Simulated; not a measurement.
Input for the program: R-r2SCAN/def2-TZVPPD on NH3 (SMILES N) with ghost functions. Files ending in .json are basis or fitting sets from the Basis Set Exchange.

Input:
```yaml
crystal:
  periodic: [false, false, false]
  atoms:
    - {symbol: N, position_ang: [-0.42133498, -0.26168957, 3.75008473]}
    - {symbol: H, position_ang: [-0.98012920, -0.89287504, 4.32135206]}
    - {symbol: H, position_ang: [0.54361006, -0.29548848, 4.07226245]}
    - {symbol: H, position_ang: [-0.75554034, 0.68953921, 3.88982541]}
basis:
  gaussian:
    orbitals: def2-TZVPPD.json
    ghost_atoms:
      - {symbol: B, position_ang: [-0.50137008, -0.65926087, 2.17377004]}
      - {symbol: Br, position_ang: [0.68957657, 0.74433087, 1.27651766]}
      - {symbol: H, position_ang: [-0.02900215, -1.75213082, 2.06341023]}
      - {symbol: H, position_ang: [-1.64117787, -0.52908528, 1.83677519]}
hamiltonian:
  xc: {name: r2SCAN}
scf: {lower_state_search: off}
```

The head of its log:

```
WARN dft: RAYON_NUM_THREADS=1 ignored (pool sized by the plan → 1); use --threads N
Functional definition: r2SCAN
these checks for a lower state are left out or cut short: stability, starts, cluster_reference, orbital_swaps, neighbouring_geometries, increment
integrals: 0.12 GiB planned
1015 factors; their error is unknown
mean field: 0.96 GiB planned
mean field evaluation 1: about -1532.0102 eV, gradient 6.1e1 eV
mean field evaluation 2: about -1517.8150 eV, gradient 9.3e1 eV
```

### Question
Give the final energy of this run.

### Answer
-56.5498 hartree.
